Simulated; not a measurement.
Reactions of C3H4OS, SMILES `C#CS(C)=O`.

Program: an electronic-structure code. Geometries: PBE0-D4/def2-TZVP. ΔE: electronic, gas phase. CBS: MP2 limit from def2 TZ/QZ plus the TZ coupled-cluster correction, frozen cores. This one scheme is used for every species, atoms too. DFT in def2-TZVPP. No spin–orbit coupling; open shells (•) take unrestricted orbitals. Spin–orbit coupling would lower the free atoms: a little for C, O, S. Each species was taken in one conformer, which may not be the lowest.

| reaction | B97M-V (kJ/mol) | CCSD(T)/CBS(def2) (kJ/mol) |
| --- | --- | --- |
| `C#CS(C)=O` → `O=C1CSC1` | -235 | -223 |
| `C#CS(C)=O` → `C#CSCO` | -75 | -81 |
| `C#CS(C)=O` → `C=CC(O)=S` | -246 | -231 |
| `C#CS(C)=O` → `C=CSC=O` | -228 | -210 |
| `C#CS(C)=O` → 3 C• + 4 H• + O• + S• | 3516 | 3500 |
| `C#CS(C)=O` → `OCC#CS` | -87 | -87 |

Largest T1 diagnostic: 0.018, for `C=CC(O)=S`.

Wall-clock times of runs on species here: PBE0-D4/def2-TZVP vibrational analysis (6 runs), 2.1 to 3.2 min each. They ran on 2 threads of Arm Neoverse V1 or Arm Neoverse V2 (where recorded). Some shared hosts; development build.
